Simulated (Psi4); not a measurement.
# C3HO (SMILES C#C[C]=O): UMP2/cc-pwCVDZ (density fitting for correlation)

What is the vertical doublet–quartet gap of C3HO at UMP2/cc-pwCVDZ (density fitting for correlation)? 

Program for the calculation: Psi4 1.11.

8 further runs of the same task are left out: 5 that didn't finish, 3 set aside as unsound or not needed.

## Step 1: The structure to begin with

C3HO: 5 atoms, total charge 0, spin state doublet. SMILES: `C#C[C]=O`. The coordinates come from a GFN2-xTB (4 decimals) relaxation.

Bond lengths: C1–C2 1.252 Å, C2–C3 1.300 Å, C3–O4 1.172 Å, C1–H5 1.057 Å. Angles: C1–C2–C3 162.1°, C2–C3–O4 170.0°, C2–C1–H5 146.5°.

## Step 2: The energy at UMP2/cc-pwCVDZ (density fitting for correlation)

c3ho.sdf reads:

```

     RDKit          3D

  5  4  0  0  0  0  0  0  0  0999 V2000
   -0.1534    1.2893   -0.1196 C   0  0  0  0  0  2  0  0  0  0  0  0
    0.0551    0.0570   -0.0435 C   0  0  0  0  0  2  0  0  0  0  0  0
   -0.0947   -1.2098    0.2045 C   0  0  0  0  0  2  0  0  0  0  0  0
   -0.0373   -2.3695    0.3604 O   0  0  0  0  0  1  0  0  0  0  0  0
    0.2303    2.2329   -0.4018 H   0  0  0  0  0  0  0  0  0  0  0  0
  2  1  1  0
  3  2  1  0
  4  3  1  0
  5  1  1  0
M  RAD  4   1   3   2   3   3   3   4   2
M  END
$$$$
```

run.py reads:

```python
import psi4
from rdkit import Chem

psi4.set_memory(1600000000)
psi4.set_num_threads(1)
psi4.core.set_output_file('c3ho.out', False)

rd = Chem.SDMolSupplier('c3ho.sdf', removeHs=False, sanitize=False)[0]
xyz = rd.GetConformer().GetPositions()
atoms = '\n'.join(f'{a.GetSymbol()} {x:.4f} {y:.4f} {z:.4f}' for a, (x, y, z) in zip(rd.GetAtoms(), xyz))
mol = psi4.geometry('0 2\n' + atoms + '\nno_reorient\nno_com')

psi4.set_options(dict(basis='cc-pwCVDZ', reference='uhf', scf_type='pk', mp2_type='df'))

E = psi4.energy("mp2", molecule=mol)
print('E =', round(E, 9))
```

Started as:

```
$ python run.py
```

c3ho.out:

```text
[...]
  Running in c1 symmetry.
[...]
  Nuclear repulsion =   82.560936430882506
[...]
  Multiplicity = 2
[...]
  Nalpha       = 14
  Nbeta        = 13
[...]
    Number of basis functions: 77
[...]
   @UHF iter   1:  -188.86327306316494   -9.71515e-01   4.70878e-03 ADIIS/DIIS
[...]
   @UHF iter  25:  -188.93807287704118   -5.68434e-12   9.03524e-09 DIIS
[...]
   @S^2 Observed:                1.103379556E+00
[...]
    Orbital Energies [Eh]
    ---------------------
    Alpha Occupied:
       1A    -20.629479     2A    -11.385875     3A    -11.305574
       4A    -11.265764     5A     -1.462904     6A     -1.102791
       7A     -0.966421     8A     -0.744517     9A     -0.715567
      10A     -0.673223    11A     -0.587868    12A     -0.513343
      13A     -0.444416    14A     -0.325344
    Alpha Virtual:
      15A      0.048962    16A      0.188641    17A      0.238370
      18A      0.327529    19A      0.333793    20A      0.458687
      21A      0.496739    22A      0.581489    23A      0.606523
      24A      0.607696    25A      0.667678    26A      0.678765
[...]
  @UHF Final Energy:  -188.93807287704118
   => Energetics <=
    Nuclear Repulsion Energy =             82.5609364308825064
    One-Electron Energy =                -419.3064260225784210
    Two-Electron Energy =                 147.8074167146547211
    Total Energy =                       -188.9380728770411793
  UHF NO Occupations:
  HONO-2 :   12  A 1.9406999
  HONO-1 :   13  A 1.8896797
[...]
 Multipole Moments:
 ------------------------------------------------------------------------------------
     Multipole            Electronic (a.u.)      Nuclear  (a.u.)        Total (a.u.)
 ------------------------------------------------------------------------------------
 L = 1.  Multiply by 2.5417464519 to convert [e a0] to [Debye]
 Dipole X            :          2.3992220           -2.3169932            0.0822287
 Dipole Y            :         31.0251195          -30.0543933            0.9707262
 Dipole Z            :         -5.3325221            5.1585744           -0.1739478
 Magnitude           :                                                    0.9896104
[...]
```

On the terminal:

```text
E = -189.57651945
```

Run time: 4.2 s. Hardware: 1 thread of Intel Xeon Platinum 8259CL at 2.50GHz (Skylake/Cascade Lake), shared host; peak memory 0.31 GiB.

## Step 3: The quartet

calc.dat reads:

```
memory 1600 mb

molecule geom {
  0 4
  C     -0.153390     1.289330    -0.119570
  C      0.055120     0.057020    -0.043520
  C     -0.094720    -1.209770     0.204490
  O     -0.037300    -2.369460     0.360390
  H      0.230290     2.232880    -0.401800
  no_reorient
  no_com
}

set basis cc-pwCVDZ
set reference uhf
set scf_type pk
set mp2_type df

energy_value, wavefunction = energy('mp2', return_wfn=True)
```

Started as:

```
$ psi4 calc.dat calc.out -n 1
```

calc.out:

```text
[...]
  Running in c1 symmetry.
[...]
  Nuclear repulsion =   82.561332491371971
[...]
  Multiplicity = 4
[...]
  Nalpha       = 15
  Nbeta        = 12
[...]
    Number of basis functions: 77
[...]
   @UHF iter   1:  -188.76494028267945   -8.73151e-01   4.07529e-03 ADIIS/DIIS
[...]
   @UHF iter  27:  -188.84022850325078   -5.91172e-12   6.78746e-09 DIIS
[...]
   @S^2 Observed:                3.868950381E+00
[...]
    Orbital Energies [Eh]
    ---------------------
    Alpha Occupied:
       1A    -20.642373     2A    -11.356451     3A    -11.320614
       4A    -11.286399     5A     -1.490988     6A     -1.158997
       7A     -0.993417     8A     -0.756682     9A     -0.724525
      10A     -0.682072    11A     -0.678346    12A     -0.582288
      13A     -0.529517    14A     -0.343150    15A     -0.302600
    Alpha Virtual:
      16A      0.186663    17A      0.213407    18A      0.259440
      19A      0.319665    20A      0.445021    21A      0.478702
      22A      0.570961    23A      0.592023    24A      0.594294
      25A      0.655496    26A      0.667409    27A      0.748366
[...]
  @UHF Final Energy:  -188.84022850325078
   => Energetics <=
    Nuclear Repulsion Energy =             82.5613324913719708
    One-Electron Energy =                -419.1260558204078279
    Two-Electron Energy =                 147.7244948257850865
    Total Energy =                       -188.8402285032507848
  UHF NO Occupations:
  HONO-2 :   13  A 1.0000000
  HONO-1 :   14  A 1.0000000
[...]
 Multipole Moments:
 ------------------------------------------------------------------------------------
     Multipole            Electronic (a.u.)      Nuclear  (a.u.)        Total (a.u.)
 ------------------------------------------------------------------------------------
 L = 1.  Multiply by 2.5417464519 to convert [e a0] to [Debye]
 Dipole X            :          2.4547440           -2.3168987            0.1378452
 Dipole Y            :         30.9407725          -30.0529193            0.8878532
 Dipole Z            :         -5.3409807            5.1584232           -0.1825575
 Magnitude           :                                                    0.9168489
[...]
```

Run time: 4.2 s. Hardware: 1 thread of Intel Xeon Platinum 8259CL at 2.50GHz (Skylake/Cascade Lake), shared host; peak memory 0.28 GiB.

## Step 4: Summary of results

Level: UMP2/cc-pwCVDZ (density fitting for correlation).

```
                                                           quantity          value
                                              doublet: total energy  -189.57652 Eh
doublet: HOMO energy (Hartree–Fock orbitals) (highest over α and β)       -8.85 eV
 doublet: LUMO energy (Hartree–Fock orbitals) (lowest over α and β)        1.33 eV
                                        doublet: correlation energy     -638.4 mEh
                         doublet: ⟨S²⟩ of the reference determinant          1.103
                                              quartet: total energy  -189.44602 Eh
quartet: HOMO energy (Hartree–Fock orbitals) (highest over α and β)       -8.23 eV
 quartet: LUMO energy (Hartree–Fock orbitals) (lowest over α and β)       -0.89 eV
                                        quartet: correlation energy     -605.8 mEh
                         quartet: ⟨S²⟩ of the reference determinant          3.869
                   vertical energy of the quartet above the doublet       3.551 eV
```

In words: At this shape the quartet lies 3.55 eV (343 kJ/mol) above the doublet. ⟨S²⟩ (doublet) is 1.10 where a pure doublet has 0.75: the reference is spin-contaminated. ⟨S²⟩ (quartet) is 3.87 where a pure quartet has 3.75: the reference is spin-contaminated.
